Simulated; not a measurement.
A nudged elastic band was laid between two geometries of CH4BCl + H2 (9 atoms, charge 0, multiplicity 1).

Computed with an electronic-structure code, RKS PBE0-D4/cc-pVDZ.

```yaml
movable_images: 7
climbing_image: yes
spring: 5.0 eV/Å²
optimiser: quadratic models (default)
start_path: through a guess of the saddle point
force_threshold: 0.05 eV/Å
iteration_limit: 60
end_points: relaxed
```

Initial state:

```xyz
9
Properties=species:S:1:pos:R:3
B -0.215 0.493 0.224
Cl -0.339 0.643 1.978
H 0.887 0.658 -0.236
C -1.461 0.199 -0.653
H -2.380 -0.026 -0.094
H -1.645 1.086 -1.289
H -1.244 -0.620 -1.360
H 0.534 -2.707 0.214
H 0.506 -2.396 0.910
```

Final state:

```xyz
9
Properties=species:S:1:pos:R:3
B -0.027 -0.452 -0.453
Cl -0.078 -0.205 2.294
H 0.949 0.260 -0.526
C -1.446 0.092 -0.805
H -2.281 -0.485 -0.380
H -1.593 1.165 -0.613
H -1.516 -0.036 -1.907
H 0.152 -1.644 -0.306
H 0.482 -1.366 2.391
```

(1) Which bonds break or form, and what moves?

(2) Give the energies along the band, and the barrier.

(3) What is the geometry of the highest image?

(4) What are the harmonic wavenumbers there?

Answers

(1) Bonds broken: B1–Cl2, H8–H9. Bonds formed: B1–H8, Cl2–H9. CH4BCl + H2 becomes CH5B + ClH.

(2) The forces met the threshold. The highest image is number 5 of 0 to 8, 1.02 eV above the first end and 0.21 eV above the last; the last end lies 0.81 eV above the first. A vibrational analysis at the climbing image gives one clearly imaginary mode, 571i cm⁻¹: a first-order saddle point. The orbitals stay closed-shell, which can raise the energy where a bond breaks towards radicals; this wasn't checked here.

```tsv
image	path coordinate (Å)	energy (eV)	B1–Cl2 (Å)	H8–H9 (Å)	B1–H8 (Å)
0	0.00	0.00	1.77	0.76	3.29
1	0.56	0.01	1.77	0.76	2.96
2	1.12	0.04	1.77	0.76	2.51
3	1.68	0.19	1.79	0.77	2.02
4	2.24	0.51	1.89	0.82	1.52
5	2.80	1.02	2.20	1.14	1.29
6	3.35	0.86	2.67	1.62	1.23
7	3.90	0.82	2.85	2.16	1.22
8	4.46	0.81	2.76	2.73	1.21
```

(3) 
```xyz
9
Properties=species:S:1:pos:R:3
B 0.007 -0.317 -0.064
Cl -0.162 -0.108 2.122
H 1.034 0.268 -0.285
C -1.391 0.000 -0.691
H -2.218 -0.583 -0.259
H -1.634 1.070 -0.602
H -1.349 -0.231 -1.771
H 0.249 -1.570 0.087
H 0.106 -1.198 1.160
```

(4) 571i, 193, 225, 522, 614, 764, 819, 957, 1007, 1031, 1158, 1323, 1360, 1426, 1442, 1611, 2232, 2670, 3051, 3131, 3161 cm⁻¹.

Time of the run: 4 min on 1 thread of Arm Neoverse V1, on a shared host, peak memory 0.14 GiB.
